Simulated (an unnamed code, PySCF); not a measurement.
Molecule: methylidenesilane, CH4Si (charge 0, singlet). SMILES: [SiH2]=C
Coordinates optimised at B3LYP-D3(BJ)/def2-TZVP (unnamed code):
```xyz
6

C     -1.1498    -0.0548    -0.0450
Si     0.5479     0.0261     0.0215
H     -1.7685     0.8316    -0.0996
H     -1.6839    -0.9961    -0.0356
H      1.3979    -1.1745     0.0958
H      1.2833     1.3023     0.0091
```
Charge 0, spin multiplicity 1.

Wanted: enthalpy of formation at 298 K, in kcal/mol. Conventions: non-relativistic; 6-31G* and kin with 6d, 5d where marked; spin-orbit terms left out; dispersion terms only where a functional's name holds one; UHF or UKS for open shells. Ab initio and DFT rows: single points at B3LYP-D3(BJ) geometries (unnamed code), with unscaled harmonic terms from B3LYP/6-31G* at its own minima, enthalpies of formation by atomisation with measured atoms.

| species | coefficient | E at PBE/6-31G* (unnamed code), Eh | E at M06-2X/def2-TZVPD (PySCF), Eh | H(298 K) - E, kcal/mol |
|---|---|---|---|---|
| C=[SiH2] (CH4Si) | +1 | -329.70460 | -329.91440 | 28.16 |
| C atom | -1 | -37.78288 | -37.84258 | - |
| H atom | -4 | -0.49743 | -0.49815 | - |
| Si atom | -1 | -289.20204 | -289.34926 | - |

The atoms take no thermal term, since their enthalpies of formation at 0 K are used: the result is the sum of coefficient times E, plus the molecule's thermal term, plus number times (enthalpy of formation minus H(298) - H(0)) over the atoms. Measured values of the atoms (G2/97 table in ASE), kcal/mol:

```
atom  number  enthalpy of formation of the gas at 0 K  H(298) - H(0) of the element's standard state
----  ------  ---------------------------------------  ---------------------------------------------
C          1                                   169.98                                           0.25
H          4                                    51.63                                           1.01
Si         1                                   106.60                                           0.76
```

 1 Eh = 627.5095 kcal/mol.

Problem. Compute it at each level from the table.

Solution. 
- PBE/6-31G*: the sum of coefficient times E is -0.72996 Eh, or -458.06 kcal/mol; the thermal terms add 28.16; the atoms' measured terms add 478.05. Result: 48.2 kcal/mol.
- M06-2X/def2-TZVPD: the sum of coefficient times E is -0.72996 Eh, or -458.06 kcal/mol; the thermal terms add 28.16; the atoms' measured terms add 478.05. Result: 48.2 kcal/mol.
